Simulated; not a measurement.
CH₃NS, SMILES N=CS, the interaction energy of a dimer with the counterpoise correction

Program: the DFT code, driven from Python.

Notebook, run cell by cell (the value of a cell's last expression is shown):

```python
import dft as az
```

```python
SETTINGS = {
    "basis": "def2-SVP",
    "level": "mp2",
}
```

```python
FIRST = [
    ("N", (-1.0201, -0.7279, -0.5765)),
    ("C", (-0.1025, 0.0119, -0.1138)),
    ("S", (0.6279, -0.4767, 1.3599)),
    ("H", (-1.3303, -0.2534, -1.4647)),
    ("H", (0.2704, 0.9142, -0.6392)),
    ("H", (1.5546, 0.532, 1.4344)),
]
SECOND = [
    ("N", (1.0767, -4.5297, -3.0632)),
    ("C", (0.1559, -3.6647, -2.9782)),
    ("S", (-0.5683, -3.4418, -1.4388)),
    ("H", (1.3741, -4.5122, -4.0739)),
    ("H", (-0.1567, -3.0275, -3.83)),
    ("H", (-1.4143, -2.4219, -1.7936)),
]
```

```python
def energy(atoms, ghosts=()):
    molecule = az.Crystal.molecule()
    for symbol, xyz in atoms:
        molecule = molecule.atom(symbol, xyz)
    calc = (
        molecule.calculation()
        .basis(gaussian=SETTINGS["basis"])
        .correlation(SETTINGS["level"])
    )
    deck = calc.input()
    if ghosts:
        deck = deck.set(az.key.basis.gaussian.ghost_atoms, [{"symbol": s, "position_ang": list(xyz)} for s, xyz in ghosts])
    return az.Session.from_dict(deck).plan().execute().report["free_energy_ev"]
```

```python
both = energy(FIRST + SECOND)
alone = energy(FIRST) + energy(SECOND)
ghosted = energy(FIRST, SECOND) + energy(SECOND, FIRST)
print(f"dimer {both:.6f} eV")
print(f"interaction, uncorrected   {(both - alone):8.3f} eV")
print(f"interaction, counterpoise  {(both - ghosted):8.3f} eV")
print(f"basis-set superposition    {(alone - ghosted):8.3f} eV")
```

    dimer -26764.670672 eV
    interaction, uncorrected      0.127 eV
    interaction, counterpoise     0.259 eV
    basis-set superposition       0.132 eV

Uncorrected it is 0.127 eV, with the counterpoise correction 0.259 eV; the difference, 0.13 eV, is the superposition error. In this basis both values are repulsive.

Reading the output:
- Total energies depend on the basis set; only differences at equal settings carry meaning.
- The dimer is a generated trial pose of unrelaxed monomers, not a minimum, so the figure is no binding energy, and the basis set is small.
- Run time: 7.5 s on 1 thread of AMD EPYC 7R43 64-Core Processor (Zen 3), on a shared host, peak memory 0.3 GiB.

(Lines on the test bed's own set-up are left out of the output.)
